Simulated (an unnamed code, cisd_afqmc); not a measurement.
System: Si₂, charge 0, triplet. Si2 (SMILES [Si]=[Si], triplet).
B3LYP-D3(BJ)/def2-TZVP minimum from the unnamed code:
```xyz
2

Si     0.0000     0.0000    -1.1339
Si     0.0000     0.0000     1.1339
```
Charge 0, spin multiplicity 3.

Atomisation energy term by term, kcal/mol (programs: unnamed code, cisd_afqmc). Open shells are spin-unrestricted; no spin-orbit coupling. Correlated methods leave the cores frozen. Rows without X2C or -DK are non-relativistic. AFQMC/CISD: phaseless, guided by CISD from CCSD amplitudes; bars are statistical, one sigma. Outlying blocks are dropped, and bars are widened where a walk drifts. Over all cases where full CI ran beside it in this data, AFQMC minus full CI had a median of +0.1 mEh and passed +0.4 mEh in a tenth of the cases. CBS(X,Y): correlation extrapolated as X^-3, Hartree-Fock from the larger set (Q,5: extrapolated as (X+1)exp(-9√X)). A bracket is a step between two methods taken in the basis named. 'core' is core correlation in cc-pwCVTZ (1s frozen past Ne), 'X2C' scalar relativity in cc-pVTZ-DK, both at CCSD(T).

```
term                                                basis  kcal/mol
-----------------------  --------------------------------  --------
Hartree-Fock                 CBS(cc-pV(Q+d)Z,cc-pV(5+d)Z)     41.84
CCSD correlation             CBS(cc-pV(Q+d)Z,cc-pV(5+d)Z)     29.47
(T)                          CBS(cc-pV(Q+d)Z,cc-pV(5+d)Z)      4.52
CCSDT(Q) - CCSD(T)                            cc-pV(Q+d)Z      0.73
CCSDTQ - CCSDT(Q)                             cc-pV(D+d)Z      0.02
core correlation                                cc-pwCVTZ      0.27
scalar relativity                         X2C, cc-pVTZ-DK     -0.16
minus zero-point energy  B3LYP-D3(BJ)/def2-TZVP, harmonic     -0.71
sum: D0                                                        76.0
```

The step beyond CCSD(T) by other levels: CCSDTQ in cc-pV(D+d)Z 0.90; AFQMC/CISD in cc-pV(D+d)Z 0.16 ± 0.14; CCSDT(Q) in cc-pV(D+d)Z 0.88; AFQMC/CISD in cc-pV(T+d)Z -0.44 ± 0.11; CCSDT(Q) in cc-pV(T+d)Z 0.73; AFQMC/CISD in cc-pV(Q+d)Z -0.27 ± 0.12 kcal/mol.
